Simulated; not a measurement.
The input (input.yaml):

```yaml
crystal:
  periodic: [false, false, false]
  atoms:
    - { symbol: C, position_ang: [0.6799, 1.9859, 0.8757] }
    - { symbol: C, position_ang: [0.926, 0.973, 0.2802] }
    - { symbol: O, position_ang: [1.2761, -0.1289, -0.3842] }
    - { symbol: C, position_ang: [0.1845, -1.004, -0.6143] }
    - { symbol: C, position_ang: [-1.0777, -0.9475, -0.2088] }
    - { symbol: H, position_ang: [-0.1199, 1.10383, 0.55784] }
    - { symbol: H, position_ang: [0.6286, -1.8502, -1.1252] }
    - { symbol: H, position_ang: [-1.7222, -1.7395, -0.4694] }
    - { symbol: H, position_ang: [-1.4716, -0.0983, 0.3334] }
magnetization:
  spin_polarized: true
basis:
  gaussian: { orbitals: "6-31G*" }
hamiltonian:
  xc: pbe0
  dispersion: d4
relax:
  f_tol: 0.02
  max_steps: 50
output:
  orbitals: {}
```

Run as:

```bash
$ dft run input.yaml --threads 2 --pin off --max-ram 3072MiB --backend cpu --events-out ev --progress --plain --runs-dir out
```

Hardware: 2 threads of Arm Neoverse V2, on a shared host.

Problem. Roughly how long does this run take, and how much memory?

Solution. 40 s, with a peak of 0.2 GiB, for 19 ionic steps.
